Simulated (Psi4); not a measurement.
Psi4 was given this input:
```
memory 2 GB

molecule {
1 1
C     0.03831317    0.37748676   -0.00198934
C     1.23935301   -0.08688495   -0.03729312
F    -1.07331666   -0.38169762    0.03330233
H    -0.24782299    1.43729641    0.00433304
H     2.24167587    0.25437132   -0.06835927
}

set {
  basis aug-cc-pvdz
}

energy('cam-b3lyp')
print_variables()
```

Question: Estimate the total energy that CAM-B3LYP/aug-cc-pVDZ run with Psi4 returns for this input.

Answer: -176.6935 Eh

Question: What is the computed nuclear repulsion energy (CAM-B3LYP/aug-cc-pVDZ)?

Answer: 61.0652 Eh

Question: Predict the number of basis functions from CAM-B3LYP/aug-cc-pVDZ.

Answer: 87
